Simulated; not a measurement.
Input file for the program: R-CCSD(T)/aug-cc-pV(D+d)Z on CH4S (SMILES CS). Files ending in .json are basis or fitting sets from the Basis Set Exchange.

Input:
```yaml
crystal:
  periodic: [false, false, false]
  atoms:
    - {symbol: C, position_ang: [-0.29542186, 0.84054032, 4.20207999]}
    - {symbol: S, position_ang: [-0.13579779, -0.76544912, 3.35361443]}
    - {symbol: H, position_ang: [-1.20275611, 1.35780412, 3.89694770]}
    - {symbol: H, position_ang: [-0.35417361, 0.62542928, 5.26768413]}
    - {symbol: H, position_ang: [0.57243080, 1.47041200, 4.01759533]}
    - {symbol: H, position_ang: [-0.08294498, -0.27840426, 2.09942329]}
basis:
  gaussian:
    orbitals: aug-cc-pV_D+d_Z.json
magnetization: {spin_polarized: false}
correlation: {method: ccsd_t, electrons: outside_noble_gas}
scf: {lower_state_search: off}
```

It printed:

```
WARN dft: RAYON_NUM_THREADS=1 ignored (pool sized by the plan → 1); use --threads N
Functional definition: HF
these checks for a lower state are left out or cut short: stability, starts, cluster_reference, orbital_swaps, neighbouring_geometries, increment
integrals: 0.10 GiB planned
884 factors; integrals over basis functions are off by at most 1.2e-3 eV
mean field: 0.16 GiB planned
mean field evaluation 1: about -11910.1339 eV, gradient 2.0e1 eV
mean field evaluation 2: about -11910.1339 eV, gradient 2.0e1 eV
mean field evaluation 4: about -11911.3369 eV, gradient 2.3e0 eV
mean field evaluation 8: about -11911.3604 eV, gradient 9.7e-5 eV
mean field -11911.36038220 eV, -437.7344202358 hartree, gradient 1.1e-6 eV, S^2 0.000000; 0 other end points of the search recorded, 0 dependent functions left out
6 core orbitals not correlated
reference -11911.36038220 eV, -437.7344202358 hartree; 7, 7 occupied and 78, 78 virtual orbitals, 884 factors
second order -8.26194968 eV of doubles, -0.00000000 eV of singles
coupled cluster: 0.28 GiB planned
cycle   1  -8.95672159 eV  change   -6.9e-1 eV  update   6.4e-2
cycle   2  -9.22228326 eV  change   -2.7e-1 eV  update   2.0e-2
cycle   3  -9.24900070 eV  change   -2.7e-2 eV  update   5.7e-3
cycle   4  -9.24891761 eV  change    8.3e-5 eV  update   1.6e-3
cycle   5  -9.24865830 eV  change    2.6e-4 eV  update   4.0e-4
cycle   6  -9.24861522 eV  change    4.3e-5 eV  update   1.4e-4
cycle   7  -9.24862606 eV  change   -1.1e-5 eV  update   4.2e-5
cycle   8  -9.24863041 eV  change   -4.3e-6 eV  update   1.5e-5
perturbative correction -0.29769355 eV, -0.0109400361 hartree
Total energy: -11920.90670616 eV, -438.0852411706 hartree
Checks for a lower state left out: stability, starts, cluster_reference, orbital_swaps, neighbouring_geometries, increment
```

The run converged.

Cost: about 5 core-seconds (a rough figure).
